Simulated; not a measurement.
Nudged elastic band run: FH₇Si₂

input.yaml

```yaml
crystal:
  periodic: [false, false, false]
  atoms:
    - { symbol: Si, position_ang: [-1.331837, 0.81911, -1.373423] }
    - { symbol: F, position_ang: [0.049723, 1.672592, -1.241117] }
    - { symbol: H, position_ang: [-1.673525, 0.695345, -2.815418] }
    - { symbol: H, position_ang: [-2.406444, 1.540507, -0.641595] }
    - { symbol: H, position_ang: [-1.110225, -0.526009, -0.779087] }
    - { symbol: H, position_ang: [1.241686, 0.578087, 0.912677] }
    - { symbol: Si, position_ang: [1.296371, -0.836693, 1.369455] }
    - { symbol: H, position_ang: [0.00072, -1.204399, 2.010339] }
    - { symbol: H, position_ang: [1.534013, -1.730663, 0.20054] }
    - { symbol: H, position_ang: [2.399518, -1.007878, 2.357729] }
magnetization:
  spin_polarized: true
basis:
  gaussian: { orbitals: def2-SVP }
hamiltonian:
  xc: b3lyp
  dispersion: d4
neb:
  order_check: false
  images: 9
  f_tol: 0.05
  max_iterations: 60
  final_atoms:
    - { symbol: Si, position_ang: [-1.21368414, 0.04841859, -0.64539759] }
    - { symbol: F, position_ang: [1.39961596, 1.72884846, -0.64567268] }
    - { symbol: H, position_ang: [-0.70885064, 0.30446162, -2.02053957] }
    - { symbol: H, position_ang: [-1.70326198, 1.31857516, -0.03632913] }
    - { symbol: H, position_ang: [-2.36083004, -0.90583274, -0.72143025] }
    - { symbol: H, position_ang: [1.51780782, 1.60656447, 0.2684094] }
    - { symbol: Si, position_ang: [0.47488295, -0.88233234, 0.70743362] }
    - { symbol: H, position_ang: [-0.0777901, -1.84386351, 1.70588399] }
    - { symbol: H, position_ang: [1.51393362, -1.57476233, -0.10668086] }
    - { symbol: H, position_ang: [1.15817655, 0.19992163, 1.49442307] }
  initial_path:
    images:
      - { positions_ang: [[-1.331837, 0.81911, -1.373423], [0.049723, 1.672592, -1.241117], [-1.673525, 0.695345, -2.815418], [-2.406444, 1.540507, -0.641595], [-1.110225, -0.526009, -0.779087], [1.241686, 0.578087, 0.912677], [1.296371, -0.836693, 1.369455], [0.00072, -1.204399, 2.010339], [1.534013, -1.730663, 0.20054], [2.399518, -1.007878, 2.357729]] }
      - { positions_ang: [[-1.24892538, 0.73149625, -1.24868634], [0.12628542, 1.71064933, -1.13908389], [-1.45979439, 0.63559656, -2.6859356], [-2.27576428, 1.51022226, -0.53746552], [-1.23625042, -0.59131712, -0.74854593], [1.13365178, 0.64568067, 0.72406982], [1.19652133, -0.81507712, 1.26684638], [-0.03452438, -1.23152664, 1.95958251], [1.50788851, -1.74432824, 0.17384935], [2.29091182, -0.85139693, 2.23546921]] }
      - { positions_ang: [[-1.16601377, 0.64388249, -1.12394968], [0.20284784, 1.74870665, -1.03705078], [-1.24606378, 0.57584812, -2.5564532], [-2.14508457, 1.47993752, -0.43333604], [-1.36227585, -0.65662524, -0.71800486], [1.02561757, 0.71327433, 0.53546264], [1.09667166, -0.79346125, 1.16423776], [-0.06976876, -1.25865428, 1.90882602], [1.48176402, -1.75799348, 0.1471587], [2.18230564, -0.69491587, 2.11320943]] }
      - { positions_ang: [[-1.08310215, 0.55626874, -0.99921302], [0.27941026, 1.78676398, -0.93501767], [-1.03233317, 0.51609968, -2.4269708], [-2.01440485, 1.44965278, -0.32920656], [-1.48830127, -0.72193337, -0.68746379], [0.91758335, 0.780868, 0.34685547], [0.99682198, -0.77184537, 1.06162915], [-0.10501313, -1.28578193, 1.85806954], [1.45563953, -1.77165871, 0.12046805], [2.07369945, -0.5384348, 1.99094964]] }
      - { positions_ang: [[-1.00019054, 0.46865499, -0.87447636], [0.35597268, 1.82482131, -0.83298456], [-0.81860256, 0.45635123, -2.29748841], [-1.88372513, 1.41936804, -0.22507708], [-1.6143267, -0.78724149, -0.65692271], [0.80954914, 0.84846166, 0.15824829], [0.89697231, -0.75022949, 0.95902053], [-0.14025751, -1.31290957, 1.80731305], [1.42951504, -1.78532395, 0.0937774], [1.96509327, -0.38195373, 1.86868985]] }
      - { positions_ang: [[-0.91727892, 0.38104123, -0.74973969], [0.4325351, 1.86287864, -0.73095145], [-0.60487195, 0.39660279, -2.16800601], [-1.75304542, 1.38908331, -0.1209476], [-1.74035212, -0.85254961, -0.62638164], [0.70151492, 0.91605533, -0.03035889], [0.79712264, -0.72861362, 0.85641191], [-0.17550189, -1.34003721, 1.75655656], [1.40339055, -1.79898919, 0.06708675], [1.85648709, -0.22547266, 1.74643006]] }
      - { positions_ang: [[-0.97655997, 0.3145167, -0.72887127], [0.62595127, 1.8360726, -0.71389569], [-0.62566769, 0.37817456, -2.13851272], [-1.74308873, 1.37498168, -0.10402391], [-1.86444771, -0.86320623, -0.64539136], [0.8647735, 1.05415715, 0.02939477], [0.7326747, -0.75935736, 0.82661625], [-0.15595953, -1.44080247, 1.74642205], [1.42549917, -1.75414382, 0.03233323], [1.71682498, -0.14039381, 1.69602866]] }
      - { positions_ang: [[-1.03584101, 0.24799218, -0.70800285], [0.81936744, 1.80926657, -0.69683994], [-0.64646343, 0.35974632, -2.10901943], [-1.73313204, 1.36088005, -0.08710021], [-1.98854329, -0.87386286, -0.66440109], [1.02803208, 1.19225898, 0.08914843], [0.66822677, -0.79010111, 0.79682059], [-0.13641717, -1.54156773, 1.73628753], [1.44760778, -1.70929845, -0.0024203], [1.57716288, -0.05531495, 1.64562727]] }
      - { positions_ang: [[-1.09512205, 0.18146765, -0.68713443], [1.01278362, 1.78246053, -0.67978419], [-0.66725916, 0.34131809, -2.07952615], [-1.72317536, 1.34677842, -0.07017652], [-2.11263887, -0.88451949, -0.68341081], [1.19129066, 1.33036081, 0.14890208], [0.60377883, -0.82084485, 0.76702494], [-0.11687482, -1.64233299, 1.72615302], [1.46971639, -1.66445308, -0.03717382], [1.43750077, 0.02976391, 1.59522587]] }
      - { positions_ang: [[-1.15440309, 0.11494312, -0.66626601], [1.20619979, 1.7556545, -0.66272844], [-0.6880549, 0.32288985, -2.05003286], [-1.71321867, 1.33267679, -0.05325282], [-2.23673446, -0.89517611, -0.70242053], [1.35454924, 1.46846264, 0.20865574], [0.53933089, -0.8515886, 0.73722928], [-0.09733246, -1.74309825, 1.71601851], [1.491825, -1.6196077, -0.07192734], [1.29783866, 0.11484277, 1.54482447]] }
      - { positions_ang: [[-1.21368414, 0.04841859, -0.64539759], [1.39961596, 1.72884846, -0.64567268], [-0.70885064, 0.30446162, -2.02053957], [-1.70326198, 1.31857516, -0.03632913], [-2.36083004, -0.90583274, -0.72143025], [1.51780782, 1.60656447, 0.2684094], [0.47488295, -0.88233234, 0.70743362], [-0.0777901, -1.84386351, 1.70588399], [1.51393362, -1.57476233, -0.10668086], [1.15817655, 0.19992163, 1.49442307]] }
```

Command:

```bash
$ dft run input.yaml --threads 2 --pin off --max-ram 3072MiB --backend cpu --events-out ev --progress --plain --runs-dir out
```

Output, in part (warnings, iteration lines, the closing report on the highest movable image, with atoms numbered from 0):

```
NEB end point (image 0): max|allowed force component| = 5.132e-3 eV/Å (the criterion of neb.relax_end_points is 1.000e-2)
NEB end point (image 10): max|allowed force component| = 1.248e-2 eV/Å (the criterion of neb.relax_end_points is 1.000e-2)
NEB iter   1: max|band force component| = 5.050e0 eV/Å  barrier→ = 3.1815 eV  barrier← = 2.0057 eV  Δτ_max = 0.2000 Å  (267 SCF iters)
NEB iter   2: max|band force component| = 2.587e0 eV/Å  barrier→ = 2.8654 eV  barrier← = 1.6896 eV  Δτ_max = 0.2000 Å  (245 SCF iters)
NEB iter   3: max|band force component| = 1.641e0 eV/Å  barrier→ = 2.8669 eV  barrier← = 1.6912 eV  Δτ_max = 0.1934 Å  (238 SCF iters)
NEB iter   4: max|band force component| = 5.703e-1 eV/Å  barrier→ = 2.8527 eV  barrier← = 1.6770 eV  Δτ_max = 0.1337 Å  (223 SCF iters)
NEB iter   5: max|band force component| = 2.808e-1 eV/Å  barrier→ = 2.8354 eV  barrier← = 1.6596 eV  CI = image 5  Δτ_max = 0.2000 Å  (222 SCF iters)
NEB iter   6: max|band force component| = 1.454e-1 eV/Å  barrier→ = 2.8344 eV  barrier← = 1.6586 eV  CI = image 5  Δτ_max = 0.1064 Å  (221 SCF iters)
NEB iter   7: max|band force component| = 9.224e-2 eV/Å  barrier→ = 2.8330 eV  barrier← = 1.6573 eV  CI = image 5  Δτ_max = 0.0494 Å  (211 SCF iters)
NEB iter   8: max|band force component| = 6.221e-2 eV/Å  barrier→ = 2.8311 eV  barrier← = 1.6554 eV  CI = image 5  Δτ_max = 0.0393 Å  (213 SCF iters)
NEB iter   9: max|band force component| = 4.880e-2 eV/Å  barrier→ = 2.8307 eV  barrier← = 1.6549 eV  CI = image 5  Δτ_max = 0.0213 Å  (216 SCF iters)
NEB iter  10: max|band force component| = 8.171e-2 eV/Å  barrier→ = 2.8303 eV  barrier← = 1.6545 eV  CI = image 5  Δτ_max = 0.0985 Å  (25 SCF iters)
NEB iter  11: max|band force component| = 6.843e-2 eV/Å  barrier→ = 2.8299 eV  barrier← = 1.6541 eV  CI = image 5  Δτ_max = 0.0776 Å  (212 SCF iters)
NEB iter  12: max|band force component| = 3.740e-2 eV/Å  barrier→ = 2.8296 eV  barrier← = 1.6538 eV  CI = image 5  Δτ_max = 0.0000 Å  (433 SCF iters)
Total energy: -18578.41513813 eV, -682.7441634241 hartree
Atom 0 at    -0.872322     0.432334    -0.801799 Å, force     0.014710     0.007136    -0.005651 eV/Å
Atom 1 at     0.437682     1.876521    -0.548589 Å, force    -0.011532    -0.012473     0.005258 eV/Å
Atom 2 at    -0.641625     0.508294    -2.265581 Å, force    -0.001008    -0.001966     0.000067 eV/Å
Atom 3 at    -1.944033     1.273545    -0.216946 Å, force    -0.002551     0.003181    -0.001794 eV/Å
Atom 4 at    -1.370874    -0.978516    -0.604902 Å, force    -0.003187    -0.001217     0.002510 eV/Å
Atom 5 at     0.679636     0.893766     0.061611 Å, force     0.002695     0.006726    -0.003457 eV/Å
Atom 6 at     0.794694    -0.734048     0.876408 Å, force    -0.005599    -0.000131     0.007041 eV/Å
Atom 7 at    -0.244934    -1.087867     1.881562 Å, force     0.002365    -0.000191     0.000504 eV/Å
Atom 8 at     1.133890    -1.907176     0.025742 Å, force    -0.000124     0.000368    -0.004992 eV/Å
Atom 9 at     2.027887    -0.276856     1.592594 Å, force     0.004230    -0.001432     0.000514 eV/Å
Dipole moment:    -0.036676    -0.169181     0.049835 e Å
```

The run converged. The band force fell under the threshold earlier too, but the program's further tests of the path sent the band on. Neighbouring images differ by up to 1.3 eV, so the band resolves the path poorly. A vibrational analysis at the climbing image gives one clearly imaginary mode, 1167i cm⁻¹: a first-order saddle point. The orbitals were unrestricted but ended closed-shell.

Final band (atoms are numbered from 1 in the order of the input):

| image | path coordinate (Å) | energy (kcal/mol) | Si1–F2 (Å) | H6–Si7 (Å) | Si1–Si7 (Å) |
| --- | --- | --- | --- | --- | --- |
| 0 | 0.00 | 0.0 | 1.63 | 1.49 | 4.14 |
| 1 | 0.61 | 0.4 | 1.63 | 1.49 | 3.96 |
| 2 | 1.23 | 4.1 | 1.63 | 1.48 | 3.64 |
| 3 | 1.84 | 15.3 | 1.65 | 1.47 | 3.31 |
| 4 | 2.46 | 35.9 | 1.70 | 1.52 | 2.93 |
| 5 | 3.07 | 65.3 | 1.97 | 1.82 | 2.64 |
| 6 | 3.73 | 44.6 | 2.44 | 2.18 | 2.45 |
| 7 | 4.39 | 32.0 | 2.78 | 2.46 | 2.37 |
| 8 | 5.04 | 27.7 | 3.07 | 2.76 | 2.35 |
| 9 | 5.70 | 27.4 | 3.09 | 2.75 | 2.35 |
| 10 | 6.36 | 27.1 | 3.11 | 2.73 | 2.36 |

Run time: 2.9 min on 2 threads of Intel(R) Xeon(R) Platinum 8488C (Sapphire Rapids) (shared host), peak memory 0.24 GiB.
